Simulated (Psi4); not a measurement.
# C2H4B (SMILES B[C]=C): UCCSD(T)/6-31G(d) (density fitting with cc-pvqz-jkfit, spherical functions, sweep point 5)

Aim: the vertical doublet–quartet gap of C2H4B at UCCSD(T)/6-31G* (density fitting with cc-pvqz-jkfit, spherical functions, sweep point 5), from 2 runs. 

The calculation is run with Psi4 1.11.

2 further runs of the same task are left out: 2 set aside as unsound or not needed.

**1. Starting point**

C2H4B has 7 atoms, charge 0, and is taken as a doublet. SMILES: `B[C]=C`. The coordinates come from a GFN2-xTB relaxation.

Bond lengths: B1–C2 1.464 Å, C2–C3 1.288 Å, B1–H4 1.172 Å, B1–H5 1.172 Å, C3–H6 1.084 Å, C3–H7 1.084 Å. Angles: B1–C2–C3 179.8°, C2–B1–H4 119.7°, C2–B1–H5 119.8°, C2–C3–H6 123.1°, C2–C3–H7 123.1°, H4–B1–H5 120.5°, H6–C3–H7 113.8°.

**2. The energy at UCCSD(T)/6-31G(d) (density fitting with cc-pvqz-jkfit, spherical functions, sweep point 5)**

Input file c2h4b.dat:

```
memory 1600 MB

molecule m {
  0 2
  B     -1.075830     0.425360    -0.773780
  C      0.057000    -0.020470     0.039540
  C      1.051750    -0.415380     0.756660
  H     -2.062370    -0.207830    -0.792290
  H     -0.989160     1.411380    -1.402080
  H      1.668510    -1.268180     0.495290
  H      1.350100     0.075110     1.676660
  symmetry c1
}

set basis 6-31G*
set reference uhf
set puream true
set scf_type df
set num_frozen_docc 3
set df_basis_scf cc-pvqz-jkfit
set maxiter 150

energy('ccsd(t)')
```

The run is started by

```bash
$ psi4 c2h4b.dat c2h4b.out -n 1
```

c2h4b.out, shortened:

```text
[...]
  Running in c1 symmetry.
[...]
  Nuclear repulsion =   51.996406147714772
[...]
  Multiplicity = 2
[...]
  Nalpha       = 11
  Nbeta        = 10
[...]
    Number of basis functions: 50
[...]
   @DF-UHF iter   1:  -102.59711172682303   -9.84936e-01   4.64029e-03 ADIIS/DIIS
[...]
   @DF-UHF iter  19:  -102.66063171382339   -1.08002e-12   3.86663e-09 DIIS
[...]
   @S^2 Observed:                8.660561006E-01
[...]
    Orbital Energies [Eh]
    ---------------------
    Alpha Occupied:
       1A    -11.254921     2A    -11.229227     3A     -7.588874
       4A     -1.060012     5A     -0.828311     6A     -0.679979
       7A     -0.621204     8A     -0.556554     9A     -0.526106
      10A     -0.394743    11A     -0.365309
    Alpha Virtual:
      12A      0.128261    13A      0.185216    14A      0.272797
      15A      0.317470    16A      0.348231    17A      0.349537
      18A      0.437474    19A      0.480220    20A      0.580146
      21A      0.592440    22A      0.633520    23A      0.643316
      24A      0.818571    25A      0.840169    26A      0.893369
[...]
  @DF-UHF Final Energy:  -102.66063171382339
   => Energetics <=
    Nuclear Repulsion Energy =             51.9964061477147723
    One-Electron Energy =                -239.6452092551118938
    Two-Electron Energy =                  84.9881713935737366
    Total Energy =                       -102.6606317138233919
  UHF NO Occupations:
  HONO-2 :    9  A 1.9972185
  HONO-1 :   10  A 1.9460543
[...]
 Multipole Moments:
 ------------------------------------------------------------------------------------
     Multipole            Electronic (a.u.)      Nuclear  (a.u.)        Total (a.u.)
 ------------------------------------------------------------------------------------
 L = 1.  Multiply by 2.5417464519 to convert [e a0] to [Debye]
 Dipole X            :         -0.5508720            0.8928541            0.3419821
 Dipole Y            :          0.2222999           -0.3573804           -0.1350806
 Dipole Z            :         -0.3979180            0.6443451            0.2464271
 Magnitude           :                                                    0.4426340
[...]
      * MP2 total energy                      = -102.950801358497969
[...]
      * CCSD total energy                     = -102.994590900845736
[...]
      * CCSD(T) total energy                     = -103.006083366221972
[...]
```

Wall time 11 s (1 thread of Intel Xeon Platinum 8488C (Sapphire Rapids), shared host); peak memory 0.23 GiB.

**3. The quartet at the same level**

Input file calc.in:

```
memory 1.6 GB

molecule m {
  0 4
  B     -1.075830     0.425360    -0.773780
  C      0.057000    -0.020470     0.039540
  C      1.051750    -0.415380     0.756660
  H     -2.062370    -0.207830    -0.792290
  H     -0.989160     1.411380    -1.402080
  H      1.668510    -1.268180     0.495290
  H      1.350100     0.075110     1.676660
  symmetry c1
}

set {
  basis           6-31G*
  reference       uhf
  puream          true
  scf_type        df
  num_frozen_docc 3
  df_basis_scf    cc-pvqz-jkfit
  maxiter         150
}

E, wfn = energy('ccsd(t)', return_wfn=True)
```

The run is started by

```bash
$ psi4 -n 1 calc.in calc.out
```

calc.out, shortened:

```text
[...]
  Running in c1 symmetry.
[...]
  Nuclear repulsion =   51.996406147714772
[...]
  Multiplicity = 4
[...]
  Nalpha       = 12
  Nbeta        = 9
[...]
    Number of basis functions: 50
[...]
   @DF-UHF iter   1:  -102.40054348999084   -7.88368e-01   5.31183e-03 ADIIS/DIIS
[...]
   @DF-UHF iter  16:  -102.52534874666513   -5.17275e-12   5.46377e-09 DIIS
[...]
   @S^2 Observed:                3.771545525E+00
[...]
    Orbital Energies [Eh]
    ---------------------
    Alpha Occupied:
       1A    -11.243994     2A    -11.238511     3A     -7.578710
       4A     -1.122909     5A     -0.856392     6A     -0.693580
       7A     -0.644364     8A     -0.583264     9A     -0.557406
      10A     -0.479729    11A     -0.379014    12A     -0.237854
    Alpha Virtual:
      13A      0.145542    14A      0.253204    15A      0.323168
      16A      0.337241    17A      0.350077    18A      0.425381
      19A      0.463535    20A      0.570080    21A      0.588977
      22A      0.639726    23A      0.642482    24A      0.743188
      25A      0.813322    26A      0.854677    27A      0.929745
[...]
  @DF-UHF Final Energy:  -102.52534874666513
   => Energetics <=
    Nuclear Repulsion Energy =             51.9964061477147723
    One-Electron Energy =                -239.4592456457859839
    Two-Electron Energy =                  84.9374907514060880
    Total Energy =                       -102.5253487466651308
  UHF NO Occupations:
  HONO-2 :   10  A 1.0000000
  HONO-1 :   11  A 1.0000000
[...]
 Multipole Moments:
 ------------------------------------------------------------------------------------
     Multipole            Electronic (a.u.)      Nuclear  (a.u.)        Total (a.u.)
 ------------------------------------------------------------------------------------
 L = 1.  Multiply by 2.5417464519 to convert [e a0] to [Debye]
 Dipole X            :         -0.3851509            0.8928541            0.5077032
 Dipole Y            :          0.1569995           -0.3573804           -0.2003810
 Dipole Z            :         -0.2788917            0.6443451            0.3654534
 Magnitude           :                                                    0.6568647
[...]
      * MP2 total energy                      = -102.778529328120797
[...]
      * CCSD total energy                     = -102.823232623119154
[...]
      * CCSD(T) total energy                     = -102.830873482485941
[...]
```

Wall time 11 s (1 thread of Intel Xeon Platinum 8488C (Sapphire Rapids), shared host); peak memory 0.23 GiB.

**4. What came out**

Level: UCCSD(T)/6-31G* (density fitting with cc-pvqz-jkfit, spherical functions, sweep point 5), 3 core orbitals frozen.

```
                                                           quantity          value
                                              doublet: total energy  -103.00608 Eh
doublet: HOMO energy (Hartree–Fock orbitals) (highest over α and β)       -9.94 eV
 doublet: LUMO energy (Hartree–Fock orbitals) (lowest over α and β)        1.34 eV
               doublet: correlation energy (3 core orbitals frozen)     -345.4 mEh
                                            doublet: (T) correction     -11.49 mEh
                         doublet: ⟨S²⟩ of the reference determinant          0.866
                                             doublet: T1 diagnostic          0.048
                                              quartet: total energy  -102.83087 Eh
quartet: HOMO energy (Hartree–Fock orbitals) (highest over α and β)       -6.47 eV
 quartet: LUMO energy (Hartree–Fock orbitals) (lowest over α and β)        0.98 eV
               quartet: correlation energy (3 core orbitals frozen)     -305.5 mEh
                                            quartet: (T) correction      -7.64 mEh
                         quartet: ⟨S²⟩ of the reference determinant          3.772
                                             quartet: T1 diagnostic          0.036
                   vertical energy of the quartet above the doublet       4.768 eV
```

What this shows: At this shape the quartet lies 4.77 eV (110 kcal/mol) above the doublet. ⟨S²⟩ (doublet) is 0.87 where a pure doublet has 0.75: the reference is spin-contaminated. The T1 diagnostic (doublet) of 0.048 is above the customary mark for such species, so a single reference may not serve. The triples (doublet) make up 3.3 % of the correlation energy. The triples (quartet) make up 2.5 % of the correlation energy.
